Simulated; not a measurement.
## Telling isomers of C3H4ClFO apart by their spectra

These gas-phase data were calculated for one isomer of C3H4ClFO at PBE-D3(BJ)/def2-SVP (harmonic, unscaled wavenumbers; equilibrium rotational constants with average atomic masses):

```
rotational constants            : 3.983, 2.061, 1.536 GHz
all wavenumbers above 1500 cm⁻¹ : 3044, 3031, 2964, 2803, 1797
```

Candidates:

(1) `F[C@@H]1O[C@@H]1CCl`, a singlet
(2) `O=CC[C@H](F)Cl`, a singlet

Which structure fits?

Candidate (2). The band at 1797 cm⁻¹ lies where the C=O stretch is expected; (1) has no mode between 1680 and 1980 cm⁻¹.

The same quantities for all candidates:

```
     rotational constants (GHz)   wavenumbers above 1500 cm⁻¹  E above the lowest, PBE-D3(BJ)/def2-SVP (kcal/mol)
(1)         6.023, 1.602, 1.403        3101, 3069, 3051, 3024                                                15.6
(2)         3.983, 2.061, 1.536  3044, 3031, 2964, 2803, 1797                                                 0.0
```

Each candidate is one conformer. Programs: an electronic-structure code.

Cost: 4 timed runs behind this (inputs of 10 atoms) took 13 to 62 s of wall time each, on 2 threads of AMD EPYC 7R43 (Zen 3). Launch command: `dft run input.yaml --threads 2 --pin off --max-ram 4350MiB --events-out events.jsonl --progress --plain --runs-dir runs`. The hosts were shared with other jobs. The program was a development build.
